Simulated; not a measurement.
# [P2H3]− (SMILES [PH-]P) at 3 levels

Aim: a comparison of 3 runs (UPBE/STO-3G, UMP2/STO-3G, CCSD(T)/STO-3G) of [P2H3]−. 

Program for the calculation: unnamed code.

1 further run of the same task is left out (it didn't finish).

## 1. The system as given

[P2H3]−: 5 atoms, total charge -1, spin state singlet. As SMILES, `[PH-]P`. The H3–P1 distance was set to 1.712 Å, away from the relaxed value.

Bond lengths: P1–P2 2.086 Å, P2–H4 1.401 Å, P2–H5 1.400 Å. Angles: P1–P2–H4 101.9°, P1–P2–H5 101.8°, H4–P2–H5 88.6°. A long bond or contact: P1–H3 1.712 Å.

## 2. The energy at UPBE/STO-3G (run 1)

run.yaml

```yaml
basis:
  gaussian:
    orbitals: STO-3G
crystal:
  periodic: [false, false, false]
  atoms:
    - {symbol: P, position_ang: [0.917840, -1.021106, -0.161361]}
    - {symbol: P, position_ang: [-0.349860, 0.634554, -0.229101]}
    - {symbol: H, position_ang: [0.279530, -1.462550, 1.364400]}
    - {symbol: H, position_ang: [-0.856200, 0.558464, -1.533351]}
    - {symbol: H, position_ang: [0.519360, 1.643814, -0.661281]}
magnetization:
  spin_polarized: true
hamiltonian:
  xc: {name: PBE}
total_charge: -1
accuracy: high
```

Run with:

```bash
$ dft run run.yaml --threads 1 --pin off --max-ram 2610MiB --events-out events.jsonl --progress --plain --runs-dir runs
```

Output:

```text
Warning: RAYON_NUM_THREADS=1 ignored (pool sized by the plan → 1); use --threads N
Functional definition: PBE
  name "PBE"
  parameter kappa = 0.804
  parameter beta = 0.06672455060314922
  exchange = pbe_x(kappa = kappa, mu = beta*pi^2/3)
  correlation = pbe_c(beta = beta)
371 factors; integrals over basis functions are off by at most 6.8e-9 eV
mean field evaluation 1: about -18398.2225 eV, gradient 1.4e1 eV
mean field evaluation 2: about -18397.0741 eV, gradient 1.7e1 eV
mean field evaluation 4: about -18400.0077 eV, gradient 1.0e0 eV
mean field evaluation 8: about -18399.9816 eV, gradient 1.4e-2 eV
mean field evaluation 16: about -18399.9816 eV, gradient 3.8e-8 eV
mean field -18399.98162245 eV, -676.1868526695 hartree, gradient 3.9e-8 eV, S^2 0.000000; 0 other end points of the search recorded, 0 dependent functions left out
reference -18399.98162417 eV, -676.1868527327 hartree; 17, 17 occupied and 4, 4 virtual orbitals, 371 factors
Total energy: -18399.98162417 eV, -676.1868527327 hartree
```

It took 1.4 s on 1 thread of Intel Xeon 6975P-C (Granite Rapids), shared host; peak memory 0.15 GiB.

## 3. The energy at UMP2/STO-3G (run 2)

input.yaml

```yaml
crystal:
  periodic: [false, false, false]
  atoms:
    - {symbol: P, position_ang: [0.917840, -1.021106, -0.161361]}
    - {symbol: P, position_ang: [-0.349860, 0.634554, -0.229101]}
    - {symbol: H, position_ang: [0.279530, -1.462550, 1.364400]}
    - {symbol: H, position_ang: [-0.856200, 0.558464, -1.533351]}
    - {symbol: H, position_ang: [0.519360, 1.643814, -0.661281]}
basis:
  gaussian: {orbitals: STO-3G}
accuracy: high
magnetization: {spin_polarized: true}
total_charge: -1
correlation: {method: mp2, frozen_orbitals: {H: 0, P: 5}}
```

Run with:

```bash
$ dft run input.yaml --threads 1 --pin off --max-ram 2610MiB --events-out events.jsonl --progress --plain --runs-dir runs
```

Output:

```text
Warning: RAYON_NUM_THREADS=1 ignored (pool sized by the plan → 1); use --threads N
Functional definition: HF
  name "HF"
  exchange = exact_x
  correlation = 0
371 factors; integrals over basis functions are off by at most 6.8e-9 eV
mean field evaluation 1: about -18375.0476 eV, gradient 8.4e0 eV
mean field evaluation 2: about -18375.0991 eV, gradient 8.5e0 eV
mean field evaluation 4: about -18375.9034 eV, gradient 6.3e-1 eV
mean field evaluation 8: about -18375.9108 eV, gradient 7.3e-7 eV
mean field -18375.91084338 eV, -675.3022678545 hartree, gradient 3.9e-8 eV, S^2 0.000000; 0 other end points of the search recorded, 0 dependent functions left out
10 core orbitals not correlated: weight in the atoms' cores, before any rotation towards them, 1.000 or more for the frozen orbitals, at most 0.000 for the correlated occupied ones
reference -18375.91084338 eV, -675.3022678545 hartree; 7, 7 occupied and 4, 4 virtual orbitals, 371 factors
second order -1.71410146 eV of doubles, -0.00000000 eV of singles
Total energy: -18377.62494484 eV, -675.3652599214 hartree
```

Wall time 0.12 s (1 thread of Intel Xeon 6975P-C (Granite Rapids), shared host).

## 4. A single-point energy at CCSD(T)/STO-3G (run 3)

run.yaml, as its differences from that of step 2:

```diff
@@ -1,4 +1 @@
-basis:
-  gaussian:
-    orbitals: STO-3G
 crystal:
@@ -11,7 +8,11 @@
     - {symbol: H, position_ang: [0.519360, 1.643814, -0.661281]}
-magnetization:
-  spin_polarized: true
-hamiltonian:
-  xc: {name: PBE}
+basis:
+  gaussian:
+    orbitals: STO-3G
 total_charge: -1
+correlation:
+  method: ccsd_t
+  frozen_orbitals: {H: 0, P: 5}
 accuracy: high
+scf:
+  omitted_lower_state_checks: [cluster_reference, increment]
```

Run with:

```bash
$ dft run run.yaml --threads 1 --pin off --max-ram 2610MiB --events-out events.jsonl --progress --plain --runs-dir runs
```

Output:

```text
Warning: RAYON_NUM_THREADS=1 ignored (pool sized by the plan → 1); use --threads N
[... 11 lines left out ...]
10 core orbitals not correlated: weight in the atoms' cores, before any rotation towards them, 1.000 or more for the frozen orbitals, at most 0.000 for the correlated occupied ones
[... 23 lines left out ...]
Total energy: -18378.40388764 eV, -675.3938855412 hartree
Checks for a lower state left out: cluster_reference, increment
```

Run time: 0.12 s. Hardware: 1 thread of Intel Xeon 6975P-C (Granite Rapids), shared host.

## 5. The series

```
run           level  frozen core orbitals  energy (Eh)  wall time
  1     UPBE/STO-3G                     –  -676.186853      1.4 s
  2     UMP2/STO-3G                    10  -675.365260     0.12 s
  3  CCSD(T)/STO-3G                    10  -675.393886     0.12 s
```

## 6. Outcome

| quantity | value |
| --- | --- |
| run 3: total energy | -675.39389 Eh |
| run 3: correlation energy (10 core orbitals frozen) | -91.6 mEh |
| run 3: (T) correction | -0.69 mEh |
| run 3: T1 diagnostic | 0.011 |

In runs 1, 2, 3 the basis is minimal, so the values are rough. All runs together took 1.6 s, the longest 1.4 s.
